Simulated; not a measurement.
**Nudged elastic band run: AlH₅SSi**

Input file:

```yaml
crystal:
  periodic: [false, false, false]
  atoms:
    - { symbol: Al, position_ang: [-0.682006, 1.295832, -1.288121] }
    - { symbol: S, position_ang: [0.973513, -0.149442, -1.039112] }
    - { symbol: Si, position_ang: [0.612823, -1.027258, 0.928208] }
    - { symbol: H, position_ang: [-1.78585, 1.448665, -0.150478] }
    - { symbol: H, position_ang: [-0.663288, 2.116229, -2.649718] }
    - { symbol: H, position_ang: [1.186002, -2.406505, 0.906307] }
    - { symbol: H, position_ang: [-0.847026, -1.098737, 1.240631] }
    - { symbol: H, position_ang: [1.297931, -0.235785, 1.996382] }
basis:
  gaussian: { orbitals: "6-31G*" }
hamiltonian:
  xc: blyp
neb:
  order_check: false
  images: 9
  f_tol: 0.05
  max_iterations: 50
  final_atoms:
    - { symbol: Al, position_ang: [-1.80121254, 2.07736638, -0.91981285] }
    - { symbol: S, position_ang: [-0.09147494, -0.2660728, -0.99923219] }
    - { symbol: Si, position_ang: [0.34898158, -0.97612232, 1.03584327] }
    - { symbol: H, position_ang: [1.18322642, 0.07434402, -1.35026439] }
    - { symbol: H, position_ang: [-0.81204885, 2.45541777, -2.23284644] }
    - { symbol: H, position_ang: [1.35313321, -2.08069201, 0.97473464] }
    - { symbol: H, position_ang: [-0.96053272, -1.47048055, 1.54252174] }
    - { symbol: H, position_ang: [0.87202684, 0.12923851, 1.89315523] }
  initial_path:
    images:
      - { positions_ang: [[-0.682006, 1.295832, -1.288121], [0.973513, -0.149442, -1.039112], [0.612823, -1.027258, 0.928208], [-1.78585, 1.448665, -0.150478], [-0.663288, 2.116229, -2.649718], [1.186002, -2.406505, 0.906307], [-0.847026, -1.098737, 1.240631], [1.297931, -0.235785, 1.996382]] }
      - { positions_ang: [[-0.70787511, 1.31436796, -1.21453129], [0.75453581, -0.25723207, -1.07297094], [0.58304012, -0.98911802, 0.90943923], [-1.74350191, 1.16831375, -0.42670952], [-0.50176665, 2.22469149, -2.35150344], [1.16348789, -2.35725618, 0.9403333], [-0.80487212, -1.01030754, 1.33783394], [1.34905097, -0.15046038, 1.82220772]] }
      - { positions_ang: [[-0.73374422, 1.33290392, -1.14094158], [0.53555862, -0.36502214, -1.10682988], [0.55325723, -0.95097805, 0.89067046], [-1.70115381, 0.8879625, -0.70294103], [-0.34024529, 2.33315397, -2.05328888], [1.14097377, -2.30800735, 0.9743596], [-0.76271824, -0.92187808, 1.43503688], [1.40017095, -0.06513576, 1.64803343]] }
      - { positions_ang: [[-0.75961334, 1.35143988, -1.06735187], [0.31658142, -0.47281221, -1.14068883], [0.52347435, -0.91283807, 0.87190169], [-1.65880572, 0.60761124, -0.97917255], [-0.17872394, 2.44161646, -1.75507432], [1.11845966, -2.25875853, 1.00838591], [-0.72056436, -0.83344862, 1.53223982], [1.45129092, 0.02018885, 1.47385915]] }
      - { positions_ang: [[-0.78548245, 1.36997584, -0.99376216], [0.09760423, -0.58060229, -1.17454777], [0.49369146, -0.87469809, 0.85313292], [-1.61645763, 0.32725999, -1.25540407], [-0.01720258, 2.55007894, -1.45685975], [1.09594555, -2.20950971, 1.04241221], [-0.67841048, -0.74501916, 1.62944276], [1.5024109, 0.10551347, 1.29968486]] }
      - { positions_ang: [[-0.81135156, 1.3885118, -0.92017245], [-0.12137296, -0.68839236, -1.20840671], [0.46390858, -0.83655811, 0.83436415], [-1.57410954, 0.04690874, -1.53163559], [0.14431877, 2.65854143, -1.15864519], [1.07343144, -2.16026088, 1.07643851], [-0.6362566, -0.65658969, 1.7266457], [1.55353087, 0.19083809, 1.12551058]] }
      - { positions_ang: [[-1.00932376, 1.52628271, -0.92010053], [-0.11539336, -0.60392845, -1.16657181], [0.44092318, -0.86447096, 0.87465998], [-1.02264235, 0.0523958, -1.49536135], [-0.04695475, 2.61791669, -1.37348544], [1.12937179, -2.14434711, 1.05609774], [-0.70111183, -0.81936787, 1.68982091], [1.41723007, 0.17851817, 1.27903951]] }
      - { positions_ang: [[-1.20729595, 1.66405363, -0.92002861], [-0.10941375, -0.51946454, -1.1247369], [0.41793778, -0.8923838, 0.9149558], [-0.47117516, 0.05788285, -1.45908711], [-0.23822828, 2.57729196, -1.58832569], [1.18531214, -2.12843333, 1.03575696], [-0.76596705, -0.98214604, 1.65299612], [1.28092926, 0.16619826, 1.43256844]] }
      - { positions_ang: [[-1.40526815, 1.80182455, -0.91995669], [-0.10343415, -0.43500062, -1.082902], [0.39495238, -0.92029664, 0.95525162], [0.08029204, 0.06336991, -1.42281287], [-0.4295018, 2.53666723, -1.80316594], [1.2412525, -2.11251956, 1.01541619], [-0.83082228, -1.14492421, 1.61617132], [1.14462846, 0.15387834, 1.58609737]] }
      - { positions_ang: [[-1.60324035, 1.93959547, -0.91988477], [-0.09745454, -0.35053671, -1.04106709], [0.37196698, -0.94820948, 0.99554744], [0.63175923, 0.06885696, -1.38653863], [-0.62077533, 2.4960425, -2.01800619], [1.29719285, -2.09660578, 0.99507542], [-0.8956775, -1.30770238, 1.57934653], [1.00832765, 0.14155843, 1.7396263]] }
      - { positions_ang: [[-1.80121254, 2.07736638, -0.91981285], [-0.09147494, -0.2660728, -0.99923219], [0.34898158, -0.97612232, 1.03584327], [1.18322642, 0.07434402, -1.35026439], [-0.81204885, 2.45541777, -2.23284644], [1.35313321, -2.08069201, 0.97473464], [-0.96053272, -1.47048055, 1.54252174], [0.87202684, 0.12923851, 1.89315523]] }
```

Launched with:

```bash
$ dft run input.yaml --threads 1 --pin off --max-ram 2048MiB --backend cpu --events-out ev --progress --plain --runs-dir out
```

Output, in part (warnings, iteration lines, the closing report on the highest movable image, with atoms numbered from 0):

```
NEB end point (image 0): max|allowed force component| = 6.155e-3 eV/Å (the criterion of neb.relax_end_points is 1.000e-2)
NEB end point (image 10): max|allowed force component| = 1.447e-2 eV/Å (the criterion of neb.relax_end_points is 1.000e-2)
NEB iter   1: max|band force component| = 1.433e2 eV/Å  barrier→ = 35.7367 eV  barrier← = 33.6999 eV  Δτ_max = 0.2000 Å  (324 SCF iters)
NEB iter   2: max|band force component| = 5.832e1 eV/Å  barrier→ = 15.1172 eV  barrier← = 13.0803 eV  Δτ_max = 0.1985 Å  (257 SCF iters)
NEB iter   3: max|band force component| = 3.329e1 eV/Å  barrier→ = 7.9662 eV  barrier← = 5.9293 eV  Δτ_max = 0.2000 Å  (254 SCF iters)
NEB iter   4: max|band force component| = 1.594e1 eV/Å  barrier→ = 4.3035 eV  barrier← = 2.2666 eV  Δτ_max = 0.2000 Å  (256 SCF iters)
NEB iter   5: max|band force component| = 8.220e0 eV/Å  barrier→ = 2.9445 eV  barrier← = 0.9077 eV  Δτ_max = 0.2000 Å  (247 SCF iters)
NEB iter   6: max|band force component| = 2.636e0 eV/Å  barrier→ = 2.5546 eV  barrier← = 0.5178 eV  Δτ_max = 0.2000 Å  (246 SCF iters)
NEB iter   7: max|band force component| = 1.695e0 eV/Å  barrier→ = 2.7146 eV  barrier← = 0.6778 eV  Δτ_max = 0.2000 Å  (251 SCF iters)
NEB iter   8: max|band force component| = 9.269e-1 eV/Å  barrier→ = 2.6680 eV  barrier← = 0.6312 eV  Δτ_max = 0.1884 Å  (245 SCF iters)
NEB iter   9: max|band force component| = 1.006e0 eV/Å  barrier→ = 2.4994 eV  barrier← = 0.4625 eV  Δτ_max = 0.0999 Å  (247 SCF iters)
NEB iter  10: max|band force component| = 6.480e-1 eV/Å  barrier→ = 2.4050 eV  barrier← = 0.3681 eV  Δτ_max = 0.0999 Å  (237 SCF iters)
NEB iter  11: max|band force component| = 1.009e0 eV/Å  barrier→ = 2.4385 eV  barrier← = 0.4016 eV  CI = image 3  Δτ_max = 0.1994 Å  (232 SCF iters)
NEB iter  12: max|band force component| = 6.694e-1 eV/Å  barrier→ = 2.5903 eV  barrier← = 0.5535 eV  CI = image 3  Δτ_max = 0.2000 Å  (240 SCF iters)
NEB iter  13: max|band force component| = 1.575e-1 eV/Å  barrier→ = 2.6079 eV  barrier← = 0.5710 eV  CI = image 3  Δτ_max = 0.2000 Å  (240 SCF iters)
NEB iter  14: max|band force component| = 2.246e-1 eV/Å  barrier→ = 2.6008 eV  barrier← = 0.5639 eV  CI = image 3  Δτ_max = 0.1009 Å  (233 SCF iters)
NEB iter  15: max|band force component| = 2.406e-1 eV/Å  barrier→ = 2.5937 eV  barrier← = 0.5569 eV  CI = image 3  Δτ_max = 0.0504 Å  (236 SCF iters)
NEB iter  16: max|band force component| = 2.018e-1 eV/Å  barrier→ = 2.5897 eV  barrier← = 0.5529 eV  CI = image 3  Δτ_max = 0.0501 Å  (235 SCF iters)
NEB iter  17: max|band force component| = 1.611e-1 eV/Å  barrier→ = 2.5871 eV  barrier← = 0.5502 eV  CI = image 3  Δτ_max = 0.0998 Å  (233 SCF iters)
NEB iter  18: max|band force component| = 1.231e-1 eV/Å  barrier→ = 2.5834 eV  barrier← = 0.5466 eV  CI = image 3  Δτ_max = 0.0998 Å  (236 SCF iters)
NEB iter  19: max|band force component| = 1.006e-1 eV/Å  barrier→ = 2.5804 eV  barrier← = 0.5436 eV  CI = image 3  Δτ_max = 0.0996 Å  (238 SCF iters)
NEB iter  20: max|band force component| = 8.180e-2 eV/Å  barrier→ = 2.5782 eV  barrier← = 0.5413 eV  CI = image 3  Δτ_max = 0.0998 Å  (236 SCF iters)
NEB iter  21: max|band force component| = 5.927e-2 eV/Å  barrier→ = 2.5761 eV  barrier← = 0.5393 eV  CI = image 3  Δτ_max = 0.0991 Å  (235 SCF iters)
NEB iter  22: max|band force component| = 8.087e-2 eV/Å  barrier→ = 2.5745 eV  barrier← = 0.5376 eV  CI = image 3  Δτ_max = 0.0500 Å  (232 SCF iters)
NEB iter  23: max|band force component| = 1.383e-1 eV/Å  barrier→ = 2.5734 eV  barrier← = 0.5365 eV  CI = image 3  Δτ_max = 0.0250 Å  (230 SCF iters)
NEB iter  24: max|band force component| = 1.871e-1 eV/Å  barrier→ = 2.5729 eV  barrier← = 0.5360 eV  CI = image 3  Δτ_max = 0.0250 Å  (228 SCF iters)
NEB iter  25: max|band force component| = 2.005e-1 eV/Å  barrier→ = 2.5725 eV  barrier← = 0.5356 eV  CI = image 3  Δτ_max = 0.0502 Å  (224 SCF iters)
NEB iter  26: max|band force component| = 2.202e-1 eV/Å  barrier→ = 2.5721 eV  barrier← = 0.5353 eV  CI = image 3  Δτ_max = 0.1008 Å  (229 SCF iters)
NEB iter  27: max|band force component| = 2.886e-1 eV/Å  barrier→ = 2.5719 eV  barrier← = 0.5350 eV  CI = image 3  Δτ_max = 0.1012 Å  (230 SCF iters)
NEB iter  28: max|band force component| = 4.192e-1 eV/Å  barrier→ = 2.5717 eV  barrier← = 0.5348 eV  CI = image 3  Δτ_max = 0.1997 Å  (221 SCF iters)
NEB iter  29: max|band force component| = 7.651e-1 eV/Å  barrier→ = 2.5715 eV  barrier← = 0.5347 eV  CI = image 3  Δτ_max = 0.1984 Å  (222 SCF iters)
NEB iter  30: max|band force component| = 1.086e0 eV/Å  barrier→ = 2.5714 eV  barrier← = 0.5346 eV  CI = image 3  Δτ_max = 0.2000 Å  (223 SCF iters)
NEB iter  31: max|band force component| = 1.345e0 eV/Å  barrier→ = 2.5713 eV  barrier← = 0.5345 eV  CI = image 3  Δτ_max = 0.2000 Å  (220 SCF iters)
NEB iter  32: max|band force component| = 1.383e0 eV/Å  barrier→ = 2.5713 eV  barrier← = 0.5344 eV  CI = image 3  Δτ_max = 0.1966 Å  (214 SCF iters)
NEB iter  33: max|band force component| = 1.151e0 eV/Å  barrier→ = 2.5712 eV  barrier← = 0.5344 eV  CI = image 3  Δτ_max = 0.2000 Å  (215 SCF iters)
NEB iter  34: max|band force component| = 6.199e-1 eV/Å  barrier→ = 2.5712 eV  barrier← = 0.5343 eV  CI = image 3  Δτ_max = 0.1955 Å  (216 SCF iters)
NEB iter  35: max|band force component| = 3.211e-1 eV/Å  barrier→ = 2.5712 eV  barrier← = 0.5343 eV  CI = image 3  Δτ_max = 0.2000 Å  (215 SCF iters)
NEB iter  36: max|band force component| = 3.200e-1 eV/Å  barrier→ = 2.5711 eV  barrier← = 0.5343 eV  CI = image 3  Δτ_max = 0.1008 Å  (217 SCF iters)
NEB iter  37: max|band force component| = 3.508e-1 eV/Å  barrier→ = 2.5711 eV  barrier← = 0.5343 eV  CI = image 3  Δτ_max = 0.0503 Å  (212 SCF iters)
NEB iter  38: max|band force component| = 2.670e-1 eV/Å  barrier→ = 2.5711 eV  barrier← = 0.5342 eV  CI = image 3  Δτ_max = 0.0505 Å  (206 SCF iters)
NEB iter  39: max|band force component| = 2.485e-1 eV/Å  barrier→ = 2.5711 eV  barrier← = 0.5342 eV  CI = image 3  Δτ_max = 0.0504 Å  (205 SCF iters)
NEB iter  40: max|band force component| = 1.870e-1 eV/Å  barrier→ = 2.5711 eV  barrier← = 0.5342 eV  CI = image 3  Δτ_max = 0.0506 Å  (205 SCF iters)
NEB iter  41: max|band force component| = 1.300e-1 eV/Å  barrier→ = 2.5710 eV  barrier← = 0.5342 eV  CI = image 3  Δτ_max = 0.0503 Å  (204 SCF iters)
NEB iter  42: max|band force component| = 1.004e-1 eV/Å  barrier→ = 2.5710 eV  barrier← = 0.5342 eV  CI = image 3  Δτ_max = 0.0504 Å  (206 SCF iters)
NEB iter  43: max|band force component| = 5.949e-2 eV/Å  barrier→ = 2.5710 eV  barrier← = 0.5341 eV  CI = image 3  Δτ_max = 0.0504 Å  (208 SCF iters)
NEB iter  44: max|band force component| = 5.865e-2 eV/Å  barrier→ = 2.5710 eV  barrier← = 0.5341 eV  CI = image 3  Δτ_max = 0.0504 Å  (207 SCF iters)
NEB iter  45: max|band force component| = 6.669e-2 eV/Å  barrier→ = 2.5709 eV  barrier← = 0.5341 eV  CI = image 3  Δτ_max = 0.0503 Å  (212 SCF iters)
NEB iter  46: max|band force component| = 6.709e-2 eV/Å  barrier→ = 2.5709 eV  barrier← = 0.5341 eV  CI = image 3  Δτ_max = 0.0251 Å  (209 SCF iters)
NEB iter  47: max|band force component| = 6.371e-2 eV/Å  barrier→ = 2.5709 eV  barrier← = 0.5340 eV  CI = image 3  Δτ_max = 0.0250 Å  (209 SCF iters)
NEB iter  48: max|band force component| = 6.054e-2 eV/Å  barrier→ = 2.5708 eV  barrier← = 0.5340 eV  CI = image 3  Δτ_max = 0.0125 Å  (212 SCF iters)
NEB iter  49: max|band force component| = 5.729e-2 eV/Å  barrier→ = 2.5708 eV  barrier← = 0.5340 eV  CI = image 3  Δτ_max = 0.0251 Å  (203 SCF iters)
NEB iter  50: max|band force component| = 4.813e-2 eV/Å  barrier→ = 2.5708 eV  barrier← = 0.5339 eV  CI = image 3  Δτ_max = 0.0000 Å  (435 SCF iters)
Total energy: -25388.00770180 eV, -932.9920744316 hartree
Atom 0 at    -0.385524     2.058468    -1.075604 Å, force    -0.004926    -0.004424     0.004176 eV/Å
Atom 1 at    -0.606882    -0.646457    -1.022385 Å, force    -0.001844    -0.003462     0.002919 eV/Å
Atom 2 at     0.336165    -1.070991     0.885383 Å, force     0.000164    -0.002139    -0.002382 eV/Å
Atom 3 at    -1.315392     0.843737    -0.326388 Å, force     0.005585     0.006530    -0.006559 eV/Å
Atom 4 at     0.351802     2.219920    -2.510456 Å, force     0.000663     0.000750     0.001672 eV/Å
Atom 5 at     1.669525    -1.703219     0.652404 Å, force    -0.000017     0.000332    -0.000101 eV/Å
Atom 6 at    -0.499203    -1.984138     1.723700 Å, force     0.000461     0.000448     0.000506 eV/Å
Atom 7 at     0.541607     0.225680     1.617446 Å, force    -0.000085     0.001964    -0.000231 eV/Å
Dipole moment:     0.108144     0.306095     0.151992 e Å
```

It converged. The profile has 2 maxima (images 3, 7) with wells between them (image 4): this band takes more than one step, which may be the mechanism or a detour left from its start path. A structure lower than the last end lies on the path between it and the top, so the climb from that side starts below the end, which may itself be a saddle point or a shallow side well. Neighbouring images differ by up to 2.4 eV, so the band resolves the path poorly. A vibrational analysis at the climbing image gives one clearly imaginary mode, 755i cm⁻¹, and a faint second one (35i cm⁻¹) that may be numerical noise or a soft torsion: probably a first-order saddle point. The orbitals stay closed-shell, which can raise the energy where a bond breaks towards radicals; this wasn't checked here.

Final band (atoms are numbered from 1 in the order of the input):

```csv
image,path coordinate (Å),energy (kcal/mol),Al1–S2 (Å),Al1–H4 (Å),S2–H4 (Å)
0,0.00,0.0,2.21,1.59,3.31
1,1.41,0.0,2.21,1.59,3.31
2,2.83,3.7,2.22,1.58,3.16
3,4.24,59.3,2.71,1.70,1.79
4,6.88,46.1,2.87,3.70,1.37
5,9.50,49.5,3.49,3.53,1.36
6,12.13,50.8,5.14,4.03,1.36
7,14.76,51.3,6.91,6.74,1.36
8,17.39,51.1,6.68,5.68,1.36
9,20.01,49.2,4.90,3.55,1.38
10,22.64,47.0,2.90,3.62,1.37
```

Time of the run: 14 min on 1 thread of Arm Neoverse V2, with other jobs on the host, peak memory 0.13 GiB.
